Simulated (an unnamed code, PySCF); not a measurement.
System: BH (charge 0, singlet). 
Coordinates optimised at B3LYP-D3(BJ)/def2-TZVP (unnamed code):
```xyz
2

B      0.0000     0.0000    -0.2055
H      0.0000     0.0000     1.0276
```
Unstable Hartree-Fock reference: [BH] (BH).

Quantity: enthalpy of formation at 298 K (from the atomisation energy, B3LYP-D3(BJ)/def2-TZVP harmonic zero-point and thermal terms from PySCF, and the atoms' enthalpies of formation in the G2/97 table, which holds older values for B and Si; no spin-orbit terms, and no core term in the frozen-core levels), in eV. Valence correlation only, unless marked. UHF or UKS for open shells. No spin-orbit coupling. No relativistic terms. The coupled-cluster limit lacks core correlation, which all-electron functionals hold. Basis-set limits of correlation are two-point, X^-3; Hartree-Fock from the larger set (for Q and 5 zeta extrapolated as (X+1)exp(-9√X)).

```tsv
level	program	enthalpy of formation at 298 K (eV)	minus last row
HF/cc-pVDZ	unnamed code	5.71	1.06
MN15/def2-TZVPD	PySCF	4.59	-0.06
RI-MP2/def2-TZVPP	unnamed code	4.85	0.20
RI-MP2/CBS(cc-pVTZ,cc-pVQZ)	unnamed code	4.77	0.12
RI-MP2/CBS(def2-TZVPPD,def2-QZVPPD)	unnamed code	4.77	0.12
CCSD/def2-SVPD	unnamed code	4.81	0.16
CCSD/def2-TZVPPD	unnamed code	4.72	0.07
CCSD/CBS(aug-cc-pVTZ,aug-cc-pVQZ)	unnamed code	4.67	0.02
CCSD(T)/aug-cc-pVTZ	unnamed code	4.70	0.05
CCSD(T)/CBS(cc-pVQZ,cc-pV5Z)	unnamed code	4.65	0.00
```
